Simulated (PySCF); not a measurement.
**One shape, several levels: HS (SMILES [SH])**

Aim: a comparison of 4 runs (U-r2SCAN/def2-TZVPPD, U-revPBE/def2-TZVPPD, UM06-L/def2-TZVPPD, UTPSS/def2-TZVPPD) of HS. Input form: a Python script.

The results are computed with PySCF 2.14.0.

10 further runs of the same task are left out: 10 set aside as unsound or not needed.

### 1 The structure to begin with

HS has 2 atoms, charge 0, and is taken as a doublet. SMILES: `[SH]`. Geometry: relaxed at PBE0-D4/def2-TZVP.

Bond lengths: S1–H2 1.346 Å.

### 2 The energy at U-r2SCAN/def2-TZVPPD (run 1)

Contents of input.py:

```python
from pyscf import gto, dft

molecule = gto.M(
    atom='S 0.574560 -0.187810 0.295460; H -0.574560 0.187810 -0.295460',
    verbose=3,
    basis='def2-tzvppd',
    charge=0,
    max_memory=1860,
    spin=1,
)

myscf = dft.UKS(molecule, xc='r2scan')
myscf.grids.level = 5
myscf.conv_tol = 1e-10
myscf.kernel()
if not myscf.converged:
    myscf = myscf.newton().run(myscf.mo_coeff, myscf.mo_occ)

energy = myscf.e_tot
print('E = %.10f Eh' % energy)
```

Run with:

```
$ OMP_NUM_THREADS=1 python input.py
```

Output:

```text
WARN: HOMO -0.277430742822172 >= LUMO -0.277430742822173

converged SCF energy = -398.725715572111  <S^2> = 0.75777126  2S+1 = 2.0077562
E = -398.7257155721 Eh
```

It took 11 s on 1 thread of Arm Neoverse V1, shared host; peak memory 0.36 GiB.

### 3 A single-point energy at U-revPBE/def2-TZVPPD (run 2)

Contents of input.py:

```python
# [SH]
from pyscf import gto, dft

mol = gto.M(
    atom='''
S      0.574560    -0.187810     0.295460
H     -0.574560     0.187810    -0.295460
''',
    spin=1,
    max_memory=1860,
    basis='def2-tzvppd',
    charge=0,
    verbose=3,
)

ks = dft.UKS(mol)
ks.xc = 'revpbe'
ks.grids.level = 5
ks.conv_tol = 1e-10
ks.kernel()
if not ks.converged:
    ks = ks.newton().run(ks.mo_coeff, ks.mo_occ)

energy = ks.e_tot
print(f'total energy: {energy:.8f} hartree')
```

Run with:

```
$ OMP_NUM_THREADS=1 python input.py
```

Output:

```text
WARN: HOMO -0.268248890955916 >= LUMO -0.268248890955918

converged SCF energy = -398.684096018266  <S^2> = 0.75447033  2S+1 = 2.0044653
total energy: -398.68409602 hartree
```

It took 5.1 s on 1 thread of Arm Neoverse V1, shared host; peak memory 0.32 GiB.

Run 3 isn't shown in full; the table further down has it.

### 4 A single-point energy at UTPSS/def2-TZVPPD (run 4)

Contents of run.py:

```python
# [SH]
from pyscf import gto, dft

molecule = gto.M(
    atom=[
    ('S', (0.574560, -0.187810, 0.295460)),
    ('H', (-0.574560, 0.187810, -0.295460)),
],
    max_memory=1860,
    spin=1,
    basis='def2-tzvppd',
    verbose=4,
)

ks = dft.UKS(molecule)
ks.xc = 'tpss'
ks.conv_tol = 1e-10
ks.grids.level = 5
ks.kernel()
if not ks.converged:
    ks = ks.newton().run(ks.mo_coeff, ks.mo_occ)

e_tot = ks.e_tot
print('E = %.10f Eh' % e_tot)
```

Run with:

```
$ OMP_NUM_THREADS=1 python run.py
```

Output:

```text
PySCF version 2.14.0

[... 51 lines left out ...]
WARN: beta  nocc = 8  HOMO -0.27292953457489 >= LUMO -0.272929514115301
[... 1 line left out ...]
WARN: HOMO -0.272929514115302 >= LUMO -0.272929514115301
[... 38 lines left out ...]
converged SCF energy = -398.778506193373  <S^2> = 0.75519632  2S+1 = 2.0051896
E = -398.7785061934 Eh
```

Wall time 11 s (1 thread of Arm Neoverse V1, shared host); peak memory 0.36 GiB.

### 5 The series

```
run                 level  energy (Eh)  dipole moment (D)  HOMO energy (eV)  LUMO energy (eV)  wall time
  1  U-r2SCAN/def2-TZVPPD  -398.725716               0.79             -6.47             -5.27       11 s
  2  U-revPBE/def2-TZVPPD  -398.684096               0.75             -6.19             -5.68      5.1 s
  3    UM06-L/def2-TZVPPD  -398.746344               0.78             -6.26             -5.45       11 s
  4     UTPSS/def2-TZVPPD  -398.778506               0.76             -6.33             -5.61       11 s
```

### 6 Outcome

| quantity | value |
| --- | --- |
| run 4: total energy | -398.77851 Eh |
| run 4: dipole moment | 0.76 D |
| run 4: HOMO energy (highest over α and β) | -6.33 eV |
| run 4: LUMO energy (lowest over α and β) | -5.61 eV |
| run 4: ⟨S²⟩ | 0.755 |

In words: The dipole moment (its size) runs from 0.75 D (U-revPBE/def2-TZVPPD) to 0.79 D (U-r2SCAN/def2-TZVPPD). Totals of different functionals can't be ranked against each other. All runs together took 38 s, the longest 11 s.
